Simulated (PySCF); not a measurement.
# C4H6 (SMILES CC1=CC1) at 5 levels

Aim: a comparison of 5 runs (HF/STO-3G, HF/3-21G, B3LYP/6-31G*, PBE0/def2-SVP, TPSSh/cc-pVDZ) of C4H6. The job is set up through a Python script.

The results are computed with PySCF 2.14.0.

## (1) Starting point

C4H6 has 10 atoms, charge 0, and is taken as a singlet. As SMILES, `CC1=CC1`. Geometry: relaxed at PBE0-D4/def2-TZVP.

Bond lengths: C1–C2 1.466 Å, C2–C3 1.289 Å, C2–C4 1.499 Å, C3–C4 1.499 Å, C1–H5 1.091 Å, C1–H6 1.094 Å, C1–H7 1.094 Å, C3–H8 1.077 Å, C4–H9 1.092 Å, C4–H10 1.092 Å. Some angles: C1–C2–C3 152.0°, C1–C2–C4 143.5°, C3–C2–C4 64.5°, C2–C3–C4 64.5°, C2–C4–C3 50.9°, C2–C1–H5 111.7°, C2–C1–H6 110.4°, C2–C1–H7 110.4°, C2–C3–H8 150.2°, C4–C3–H8 145.2°.

## (2) Energy and forces at HF/STO-3G (run 1)

File calc.py:

```python
from pyscf import gto, scf

system = gto.M(
    atom=[
    ('C', (-1.052000, 0.764450, -0.696000)),
    ('C', (-0.077490, -0.131870, -0.065620)),
    ('C', (0.394240, -1.304990, 0.184780)),
    ('C', (1.141980, -0.163730, 0.805090)),
    ('H', (-1.795560, 0.210480, -1.271520)),
    ('H', (-1.567100, 1.360960, 0.062940)),
    ('H', (-0.545630, 1.469970, -1.361510)),
    ('H', (0.347530, -2.374650, 0.071740)),
    ('H', (1.046760, 0.029530, 1.875710)),
    ('H', (2.107280, 0.139860, 0.394370)),
],
    basis='sto-3g',
    verbose=4,
    max_memory=1860,
)

mf = scf.RHF(system)
mf.conv_tol = 1e-10
mf.kernel()
if not mf.converged:
    mf = mf.newton().run(mf.mo_coeff, mf.mo_occ)

e_tot = mf.e_tot
print('E = %.10f Eh' % e_tot)
grad = mf.nuc_grad_method().kernel()
dip = mf.dip_moment()
pop, q = mf.mulliken_pop()
```

On the command line:

```bash
$ OMP_NUM_THREADS=1 python calc.py
```

The log of the run:

```text
PySCF version 2.14.0

[... 64 lines left out ...]
converged SCF energy = -152.991448693798
[... 12 lines left out ...]
Dipole moment(X, Y, Z, Debye): -0.65377,  0.09133, -0.46073
[... 37 lines left out ...]
charge of    9H =      0.04109
```

It took 3.6 s on 1 thread of Intel Xeon at 2.50GHz (Skylake/Cascade Lake), shared host; peak memory 0.12 GiB.

## (3) Energy and gradient at HF/3-21G (run 2)

File input.py:

```python
from pyscf import gto

system = gto.Mole()
system.atom = '''
C     -1.987992     1.444601    -1.315249
C     -0.146435    -0.249198    -0.124004
C      0.745006    -2.466074     0.349184
C      2.158029    -0.309405     1.521400
H     -3.393117     0.397750    -2.402825
H     -2.961390     2.571842     0.118939
H     -1.031091     2.777841    -2.572881
H      0.656737    -4.487438     0.135569
H      1.978090     0.055804     3.544578
H      3.982182     0.264297     0.745251
'''
system.verbose = 4
system.charge = 0
system.unit = 'bohr'
system.basis = '3-21g'
system.max_memory = 1860
system.build()

calc0 = system.RHF()
calc0.conv_tol = 1e-10
calc0.kernel()
if not calc0.converged:
    calc0 = calc0.newton().run(calc0.mo_coeff, calc0.mo_occ)

etot = calc0.e_tot
print(f'total energy: {etot:.8f} hartree')
grad = calc0.nuc_grad_method().kernel()
calc0.analyze()
```

On the command line:

```bash
$ OMP_NUM_THREADS=1 python input.py
```

The log of the run:

```text
PySCF version 2.14.0

[... 83 lines left out ...]
Two-electron Energy =                  158.624159653952887
[... 11 lines left out ...]
MO #8   energy= -0.723203625178341 occ= 2
[... 9 lines left out ...]
MO #18  energy= 0.309644109076485  occ= 0
[... 9 lines left out ...]
MO #28  energy= 0.930557771797793  occ= 0
[... 9 lines left out ...]
MO #38  energy= 1.31926917991755   occ= 0
[... 9 lines left out ...]
MO #48  energy= 2.32288406747322   occ= 0
[... 61 lines left out ...]
Dipole moment(X, Y, Z, Debye): -0.71433,  0.18471, -0.49675
```

Run time: 3.9 s. Hardware: 1 thread of Intel Xeon at 2.50GHz (Skylake/Cascade Lake), shared host; peak memory 0.12 GiB.

## (4) Energy and gradient at B3LYP/6-31G(d) (Cartesian functions) (run 3)

File geometry.xyz:

```xyz
10

C     -1.052000     0.764450    -0.696000
C     -0.077490    -0.131870    -0.065620
C      0.394240    -1.304990     0.184780
C      1.141980    -0.163730     0.805090
H     -1.795560     0.210480    -1.271520
H     -1.567100     1.360960     0.062940
H     -0.545630     1.469970    -1.361510
H      0.347530    -2.374650     0.071740
H      1.046760     0.029530     1.875710
H      2.107280     0.139860     0.394370
```

File calc.py:

```python
from pyscf import gto, dft

molecule = gto.Mole()
molecule.atom = 'geometry.xyz'
molecule.basis = '6-31g*'
molecule.charge = 0
molecule.max_memory = 1860
molecule.cart = True
molecule.verbose = 4
molecule.spin = 0
molecule.build()

ks = dft.RKS(molecule, xc='b3lyp')
ks.conv_tol = 1e-10
ks.grids.level = 5
ks.kernel()
if not ks.converged:
    ks = ks.newton().run(ks.mo_coeff, ks.mo_occ)

e_final = ks.e_tot
print('E(%s) = %.9f' % ('B3LYP', e_final))
grad = ks.nuc_grad_method().kernel()
dip = ks.dip_moment()
pop, q = ks.mulliken_pop()
```

On the command line:

```bash
$ OMP_NUM_THREADS=1 python calc.py
```

The log of the run:

```text
PySCF version 2.14.0

[... 79 lines left out ...]
converged SCF energy = -155.944192006132
[... 13 lines left out ...]
Dipole moment(X, Y, Z, Debye): -0.72567,  0.17511, -0.50576
[... 83 lines left out ...]
charge of    9H =      0.12357
```

Run time: 45 s. Hardware: 1 thread of Intel Xeon at 2.50GHz (Skylake/Cascade Lake), shared host; peak memory 0.73 GiB.

Run 4 isn't shown in full; the table further down has it.

## (5) Energy and forces at TPSSh/cc-pVDZ (run 5)

File input.py:

```python
import pyscf.grad
from pyscf import gto, dft

mol = gto.Mole()
mol.atom = '''
C     -1.987992     1.444601    -1.315249
C     -0.146435    -0.249198    -0.124004
C      0.745006    -2.466074     0.349184
C      2.158029    -0.309405     1.521400
H     -3.393117     0.397750    -2.402825
H     -2.961390     2.571842     0.118939
H     -1.031091     2.777841    -2.572881
H      0.656737    -4.487438     0.135569
H      1.978090     0.055804     3.544578
H      3.982182     0.264297     0.745251
'''
mol.verbose = 3
mol.spin = 0
mol.basis = 'cc-pvdz'
mol.unit = 'bohr'
mol.max_memory = 1860
mol.charge = 0
mol.build()

mf = dft.RKS(mol)
mf.xc = 'tpssh'
mf.conv_tol = 1e-10
mf.grids.level = 5
mf.kernel()
if not mf.converged:
    mf = mf.newton().run(mf.mo_coeff, mf.mo_occ)

e_tot = mf.e_tot
print('E(%s) = %.9f' % ('TPSSH', e_tot))
grad = mf.Gradients().kernel()
dip = mf.dip_moment()
pop, q = mf.mulliken_pop()
```

On the command line:

```bash
$ OMP_NUM_THREADS=1 python input.py
```

The log of the run:

```text
converged SCF energy = -155.969191160753
[... 9 lines left out ...]
Dipole moment(X, Y, Z, Debye): -0.74910,  0.20239, -0.52045
[... 97 lines left out ...]
charge of    9H =      0.02149
```

Wall time 85 s (1 thread of Intel Xeon at 2.50GHz (Skylake/Cascade Lake), shared host); peak memory 0.87 GiB.

## (6) All runs side by side

| run | level | Cartesian functions | integration grid | energy (Eh) | dipole moment (D) | HOMO energy (eV) | LUMO energy (eV) | wall time |
| --- | --- | --- | --- | --- | --- | --- | --- | --- |
| 1 | HF/STO-3G | no | – | -152.991449 | 0.81 | -7.89 | 8.94 | 3.6 s |
| 2 | HF/3-21G | no | – | -153.988800 | 0.89 | -9.26 | 5.16 | 3.9 s |
| 3 | B3LYP/6-31G* (Cartesian functions) | yes | 5 | -155.944192 | 0.90 | -6.36 | 0.84 | 45 s |
| 4 | PBE0/def2-SVP | no | 5 | -155.640851 | 0.95 | -6.80 | 0.72 | 49 s |
| 5 | TPSSh/cc-pVDZ | no | 5 | -155.969191 | 0.93 | -6.07 | 0.34 | 85 s |

## (7) Results

| quantity | value |
| --- | --- |
| run 5: total energy | -155.96919 Eh |
| run 5: dipole moment | 0.93 D |
| run 5: HOMO energy | -6.07 eV |
| run 5: LUMO energy | 0.34 eV |
| run 5: HOMO–LUMO gap | 6.41 eV |
| run 5: largest force on an atom | 0.923 eV/Å |

What this shows: The dipole moment (its size) runs from 0.81 D (HF/STO-3G) to 0.95 D (PBE0/def2-SVP). The two ends differ in method and basis. The HOMO–LUMO gap runs from 6.41 eV (TPSSh/cc-pVDZ) to 16.82 eV (HF/STO-3G). Totals of different functionals can't be ranked against each other. In run 1 the basis is minimal, so the values are rough. All runs together took 3.1 min, the longest 85 s.
